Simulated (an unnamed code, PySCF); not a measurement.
Pair of molecules: HCl (SMILES Cl) (first 2 atoms) with HCl (SMILES Cl); geometry from B3LYP-D3(BJ)/def2-TZVP, rigid monomers moved along the line of their centres of mass till Cl1···H4 is 3.48 Å.
(charge 0, multiplicity 1):
```xyz
4

Cl    -0.16304     0.37939    -0.10163
H      0.96354    -0.22873    -0.19615
Cl     0.51282     0.07795     4.58464
H      0.13977     0.26328     3.36578
```

Counterpoise-corrected where a basis set is named; no monomer relaxation.

Cores are frozen in the correlated methods. CBS(a, b) extrapolates the correlation energy as X⁻³ and adds the Hartree–Fock energy of set b.

Run with the unnamed code (Gaussian basis) for Hartree–Fock, density functionals and correlated methods; PySCF for the dispersion terms. Values without a source in brackets are computed.

PBE/def2-TZVPPD gives -0.84 kcal/mol for the interaction energy.

### Question
Where do these levels fall relative to PBE: PBE-D3(BJ)/def2-TZVPPD, r2SCAN/def2-TZVPPD, B3LYP/def2-TZVPPD, wB97M-V/def2-TZVPPD, MP2/CBS(aug-cc-pV(T+d)Z, aug-cc-pV(Q+d)Z), MP2/CBS(aug-cc-pV(T+d)Z, aug-cc-pV(Q+d)Z) + ΔCCSD(T)/aug-cc-pV(T+d)Z.

### Answer
PBE-D3(BJ)/def2-TZVPPD -0.25; r2SCAN/def2-TZVPPD 0.04; B3LYP/def2-TZVPPD 0.28; wB97M-V/def2-TZVPPD -0.04; MP2/CBS(aug-cc-pV(T+d)Z, aug-cc-pV(Q+d)Z) -0.15; MP2/CBS(aug-cc-pV(T+d)Z, aug-cc-pV(Q+d)Z) + ΔCCSD(T)/aug-cc-pV(T+d)Z -0.08 kcal/mol. 2 of 6 lie above PBE; the widest gap is to B3LYP/def2-TZVPPD.

The unnamed code is a quantum-chemistry and plane-wave program.
